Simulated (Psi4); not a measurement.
**One shape, several levels: C3H3N (Z-propargylimine)**

Wanted: a comparison of 3 runs (HF/STO-3G, HF/def2-SVPD, MP2/def2-SVPD) of C3H3N (Z-propargylimine). 

Program for the calculation: Psi4 1.11.

## 1. The molecule

C3H3N has 7 atoms, charge 0, and is taken as a singlet. SMILES: `[H]/N=C\C#C`. The C3–H6 distance was set to 2.402 Å, away from the relaxed value. At this shape a bond of the SMILES string is far longer than usual.

Bond lengths: N2–C3 1.269 Å, C3–C4 1.430 Å, C4–C5 1.202 Å, H1–N2 1.021 Å, C5–H7 1.065 Å. Angles: N2–C3–C4 126.0°, C3–C4–C5 179.5°, H1–N2–C3 110.5°, C4–C5–H7 179.6°.

## 2. Energy and gradient at HF/STO-3G (run 1)

File calc.dat:

```
memory 2200 mb

molecule system {
  H     -1.11170887    -5.13341078    -1.04242584
  N     -0.11225162    -4.17579207     0.30241665
  C     -0.20949693    -1.81442810    -0.10230599
  C     -1.51541106    -0.60201761    -2.13432849
  C     -2.60714364     0.43476173    -3.83570562
  H      1.97754170     0.93934506     2.76774957
  H     -3.57908648     1.33920355    -5.34828020
  units au
  symmetry c1
  no_reorient
  no_com
}

set {
  basis         STO-3G
  reference     rhf
  puream        true
  e_convergence 1e-09
  d_convergence 1e-08
  scf_type      pk
}

E, wfn = gradient("hf", return_wfn=True)
oeprop(wfn, "LOWDIN_CHARGES", "WIBERG_LOWDIN_INDICES", "MULLIKEN_CHARGES")
print_variables()
```

Command:

```bash
$ psi4 calc.dat calc.out -n 1
```

calc.out:

```text
[...]
  Running in c1 symmetry.
[...]
  Nuclear repulsion =   87.566409301507790
[...]
  Multiplicity = 1
[...]
  Nalpha       = 14
  Nbeta        = 14
[...]
    Number of basis functions: 23
[...]
   @RHF iter   1:  -167.10494072519870   -2.40111e+00   1.60078e-02 DIIS/ADIIS
[...]
   @RHF iter  14:  -167.24353059675670   -2.84217e-14   1.52516e-09 DIIS
[...]
  @RHF Final Energy:  -167.24353059675670
   => Energetics <=
    Nuclear Repulsion Energy =             87.5664093015077896
    One-Electron Energy =                -400.3602241479923123
    Two-Electron Energy =                 145.5502842497278095
    Total Energy =                       -167.2435305967566990
[...]
 Multipole Moments:
 ------------------------------------------------------------------------------------
     Multipole            Electronic (a.u.)      Nuclear  (a.u.)        Total (a.u.)
 ------------------------------------------------------------------------------------
 L = 1.  Multiply by 2.5417464519 to convert [e a0] to [Debye]
 Dipole X            :         29.0096165          -29.4913248           -0.4817082
 Dipole Y            :         44.3059272          -43.9755105            0.3304167
 Dipole Z            :         37.2035531          -37.9400805           -0.7365274
 Magnitude           :                                                    0.9400482
[...]
  -Total Gradient:
     Atom            X                  Y                   Z
    ------   -----------------  -----------------  -----------------
       1        0.015434162839     0.018651103322     0.020339964287
       2       -0.025177872215    -0.037171389337    -0.032423343280
       3       -0.039247875835    -0.015644865587    -0.055282579450
       4        0.036959743476    -0.055909647664     0.059924282217
       5       -0.035414462967     0.032651306389    -0.055083444932
       6        0.046096940536     0.058270866863     0.060469880742
       7        0.001349364167    -0.000847373986     0.002055240415
[...]
  Mulliken Charges: (a.u.)
   Center  Symbol    Alpha    Beta     Spin     Total
       1     H     0.40684  0.40684  0.00000  0.18631
       2     N     3.65003  3.65003  0.00000 -0.30005
       3     C     2.93293  2.93293  0.00000  0.13414
       4     C     3.02805  3.02805  0.00000 -0.05611
       5     C     3.04179  3.04179  0.00000 -0.08357
       6     H     0.50062  0.50062  0.00000 -0.00124
       7     H     0.43973  0.43973  0.00000  0.12053
   Total alpha = 14.00000, Total beta = 14.00000, Total charge = -0.00000
  Lowdin Charges: (a.u.)
[...]
```

Run time: 3 s. Hardware: 1 thread of AMD EPYC 7R43 (Zen 3), shared host; peak memory 0.17 GiB.

## 3. The energy at HF/def2-SVPD (run 2)

File c3h3n.xyz:

```xyz
7
C3H3N
H     -0.588291    -2.716484    -0.551628
N     -0.059401    -2.209734     0.160032
C     -0.110861    -0.960154    -0.054138
C     -0.801921    -0.318574    -1.129438
C     -1.379641     0.230066    -2.029768
H      1.046470     0.497080     1.464630
H     -1.893971     0.708676    -2.830188
```

File c3h3n.py:

```python
import psi4

psi4.set_memory(2200000000)
psi4.set_num_threads(1)
psi4.set_output_file('output.dat', False)

with open('c3h3n.xyz') as f:
    atoms = ''.join(f.readlines()[2:])
mol = psi4.geometry('0 1\n' + atoms + 'symmetry c1')

psi4.set_options({
    'basis': 'def2-SVPD',
    'reference': 'rhf',
    'puream': True,
    'e_convergence': 1e-09,
    'd_convergence': 1e-08,
    'scf_type': 'pk',
})

e, wfn = psi4.energy('hf', molecule=mol, return_wfn=True)
print(f'total energy {e:.8f} hartree = {e * 27.211386:.5f} eV')
for k, v in sorted(psi4.core.scalar_variables().items()):
    print(f'{k:45s} {v:18.10f}')
```

Command:

```bash
$ python c3h3n.py
```

output.dat:

```text
[...]
  Running in c1 symmetry.
[...]
  Nuclear repulsion =   87.566409279419972
[...]
  Multiplicity = 1
[...]
  Nalpha       = 14
  Nbeta        = 14
[...]
    Number of basis functions: 104
[...]
   @RHF iter   1:  -169.26176690026767   -1.08427e+00   3.75665e-03 DIIS/ADIIS
[...]
   @RHF iter  14:  -169.37168581370372   -1.90425e-11   8.15431e-09 DIIS
[...]
    Orbital Energies [Eh]
    ---------------------
    Doubly Occupied:
       1A    -15.612851     2A    -11.396983     3A    -11.290903
       4A    -11.287029     5A     -1.246795     6A     -1.064886
       7A     -0.883769     8A     -0.758432     9A     -0.729196
      10A     -0.555156    11A     -0.533670    12A     -0.441564
      13A     -0.418773    14A     -0.340790
[...]
  @RHF Final Energy:  -169.37168581370372
   => Energetics <=
    Nuclear Repulsion Energy =             87.5664092794199718
    One-Electron Energy =                -400.7545921957400878
    Two-Electron Energy =                 143.8164971026163812
    Total Energy =                       -169.3716858137037207
[...]
 Multipole Moments:
 ------------------------------------------------------------------------------------
     Multipole            Electronic (a.u.)      Nuclear  (a.u.)        Total (a.u.)
 ------------------------------------------------------------------------------------
 L = 1.  Multiply by 2.5417464519 to convert [e a0] to [Debye]
 Dipole X            :         -1.0015998            0.2324127           -0.7691872
 Dipole Y            :         -0.8038133            0.9770163            0.1732030
 Dipole Z            :         -1.3654597            0.2289032           -1.1365564
 Magnitude           :                                                    1.3832602
[...]
```

Standard output:

```text
total energy -169.37168581 hartree = -4608.83832 eV
CURRENT ENERGY                                   -169.3716858137
CURRENT REFERENCE ENERGY                         -169.3716858137
DD SOLVATION ENERGY                                 0.0000000000
HF KINETIC ENERGY                                 167.9986139156
HF POTENTIAL ENERGY                              -337.3702997293
HF TOTAL ENERGY                                  -169.3716858137
HF VIRIAL RATIO                                     2.0081731144
NUCLEAR REPULSION ENERGY                           87.5664092794
ONE-ELECTRON ENERGY                              -400.7545921957
PCM POLARIZATION ENERGY                             0.0000000000
PE ENERGY                                           0.0000000000
SCF ITERATION ENERGY                             -169.3716858137
SCF ITERATIONS                                     14.0000000000
SCF TOTAL ENERGY                                 -169.3716858137
TWO-ELECTRON ENERGY                               143.8164971026
```

Run time: 4.8 s. Hardware: 1 thread of AMD EPYC 7R43 (Zen 3), shared host; peak memory 0.4 GiB.

## 4. A single-point energy at MP2/def2-SVPD (run 3)

File run_ase.py:

```python
import numpy as np
from ase.calculators.psi4 import Psi4
from ase import Atoms

a = Atoms(['H', 'N', 'C', 'C', 'C', 'H', 'H'], positions=[
    [-0.588291, -2.716484, -0.551628],
    [-0.059401, -2.209734, 0.160032],
    [-0.110861, -0.960154, -0.054138],
    [-0.801921, -0.318574, -1.129438],
    [-1.379641, 0.230066, -2.029768],
    [1.046470, 0.497080, 1.464630],
    [-1.893971, 0.708676, -2.830188],
])
calc = Psi4(atoms=a, method='mp2', basis='def2-SVPD', memory='2200MB', num_threads=1, charge=0, multiplicity=1, label='c3h3n')
calc.psi4.set_options({'puream': True, 'e_convergence': 1e-09, 'd_convergence': 1e-08, 'scf_type': 'pk', 'num_frozen_docc': 4, 'mp2_type': 'conv'})
a.calc = calc

print(f'energy: {a.get_potential_energy():.6f} eV')
```

Command:

```bash
$ python run_ase.py
```

c3h3n.dat:

```text
[...]
  Running in c1 symmetry.
[...]
  Nuclear repulsion =   87.566409279419972
[...]
  Multiplicity = 1
[...]
  Nalpha       = 14
  Nbeta        = 14
[...]
    Number of basis functions: 104
[...]
   @RHF iter   1:  -169.26176690026716   -1.08427e+00   3.75665e-03 ADIIS/DIIS
[...]
   @RHF iter  14:  -169.37168581370423   -1.94689e-11   8.15432e-09 DIIS
[...]
    Orbital Energies [Eh]
    ---------------------
    Doubly Occupied:
       1A    -15.612851     2A    -11.396983     3A    -11.290903
       4A    -11.287029     5A     -1.246795     6A     -1.064886
       7A     -0.883769     8A     -0.758432     9A     -0.729196
      10A     -0.555156    11A     -0.533670    12A     -0.441564
      13A     -0.418773    14A     -0.340790
[...]
  @RHF Final Energy:  -169.37168581370423
   => Energetics <=
    Nuclear Repulsion Energy =             87.5664092794199718
    One-Electron Energy =                -400.7545921957414521
    Two-Electron Energy =                 143.8164971026172338
    Total Energy =                       -169.3716858137042323
[...]
 Multipole Moments:
 ------------------------------------------------------------------------------------
     Multipole            Electronic (a.u.)      Nuclear  (a.u.)        Total (a.u.)
 ------------------------------------------------------------------------------------
 L = 1.  Multiply by 2.5417464519 to convert [e a0] to [Debye]
 Dipole X            :         -1.0015998            0.2324127           -0.7691872
 Dipole Y            :         -0.8038133            0.9770163            0.1732030
 Dipole Z            :         -1.3654597            0.2289032           -1.1365564
 Magnitude           :                                                    1.3832602
[...]
	SCS-MP2 Total Energy (a.u.)        :  -169.96692704077455
	SOS-MP2 Total Energy (a.u.)        :  -169.91684060058529
	SCSN-MP2 Total Energy (a.u.)       :  -169.63614221790357
[...]
	SOS-PI-MP2 Total Energy (a.u.)     :  -170.00769973173215
[...]
	MP2 Total Energy (a.u.)            :  -169.97624079000627
[...]
```

The script printed:

```text
energy: -4625.289103 eV
```

Run time: 9 s. Hardware: 1 thread of AMD EPYC 7R43 (Zen 3), shared host; peak memory 0.67 GiB.

## 5. The series

```tsv
run	level	task	frozen core orbitals	energy (Eh)	dipole moment (D)	HOMO energy (eV)	LUMO energy (eV)	wall time
1	HF/STO-3G	gradient	0	-167.243531	2.39	-6.31	2.43	3 s
2	HF/def2-SVPD	energy	0	-169.371686	3.52	-9.27	-0.50	4.8 s
3	MP2/def2-SVPD	energy	4	-169.976241	–	-9.27	-0.50	9 s
```

## 6. Summary of results

```
                                          quantity          value
                               run 3: total energy  -169.97624 Eh
        run 3: HOMO energy (Hartree–Fock orbitals)       -9.27 eV
        run 3: LUMO energy (Hartree–Fock orbitals)       -0.50 eV
      run 3: HOMO–LUMO gap (Hartree–Fock orbitals)        8.77 eV
run 3: correlation energy (4 core orbitals frozen)     -604.6 mEh
```

In run 1 the basis is minimal, so the values are rough. In runs 1, 2, 3 a closed-shell determinant meets a far-stretched bond, which it describes badly. All runs together took 17 s, the longest 9 s.
